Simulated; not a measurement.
Born–Oppenheimer molecular dynamics of AlH3O2 (6 atoms, charge 0, multiplicity 1). It starts at the highest image of a converged band. Of that band: The profile has 2 maxima (images 1, 6) with wells between them (image 2): this band takes more than one step, which may be the mechanism or a detour left from its start path. A vibrational analysis at the climbing image gives one clearly imaginary mode, 1243i cm⁻¹: a first-order saddle point.

Level of theory: RKS PBE-D4/def2-SVP.

```yaml
ensemble: NVE (velocity Verlet)
time_step: 0.5 fs
steps_asked: 200
starting_velocities_drawn_for: 300 K
seed: 7926
```

First frame:

```xyz
6
Properties=species:S:1:pos:R:3
O -1.476 -0.669 -0.292
Al -0.229 0.507 -0.517
O 1.039 0.416 0.839
H -2.205 -0.820 -0.914
H 1.456 0.890 -0.395
H 1.456 -0.387 1.233
```

Task: What does the run give?

Result: The run went to its last step.

- steps done: 200
- time covered: 100 fs
- mean temperature over the second half: 2783 K
- spread of the potential energy over the second half: 51.9 meV per atom
- mean potential energy of the second half above the start: -213.9 meV per atom

The conserved energy stayed within 0.46 meV per atom of its start (net change -0.013 meV per atom), so the integration is sound. The system heated up, since it started high on the potential surface and ran downhill. A run of 0.1 ps of so small a system gives no equilibrium averages. The orbitals stay closed-shell, which can raise the energy where a bond breaks towards radicals; this wasn't checked here.

Task: What happens to the structure?

Result: The step under study would form O3–H5 and break Al2–H5. These pairs go: O3–H5 1.39 → 3.09 Å, Al2–H5 1.73 → 1.71 Å. In the last frame they stand as before the step (other bonds may differ from the relaxed reactants and products). These pairs come and go: their bonding changes 8 times, last at 96 of 100 fs, so the outcome isn't settled. It ends as one piece, AlH3O2. Pairs count as bonded within 1.25 times the sum of covalent radii (0.12 Å more for H–H). The details hang on the random start.

Task: How do temperature and energy run in time?

Result: 
```csv
time (fs),T (K),potential energy less start (eV),conserved less start (meV/atom)
0.0,300,0.000,0.00
5.0,283,0.009,0.12
10.0,722,-0.217,0.21
15.0,2511,-1.142,0.21
20.0,4163,-1.998,-0.04
25.0,3219,-1.508,0.12
30.0,2617,-1.198,-0.01
35.0,2385,-1.079,-0.22
40.0,1496,-0.617,0.16
45.0,2135,-0.949,-0.03
50.0,2024,-0.890,0.17
55.0,3136,-1.466,0.10
60.0,3455,-1.630,0.20
65.0,3352,-1.578,0.04
70.0,2511,-1.142,0.17
75.0,2943,-1.367,-0.04
80.0,2993,-1.394,-0.32
85.0,1970,-0.864,-0.07
90.0,1981,-0.869,0.02
95.0,2542,-1.158,0.18
100.0,4041,-1.934,-0.01
```

Run time: 4.6 min on 1 CPU thread of a shared host.
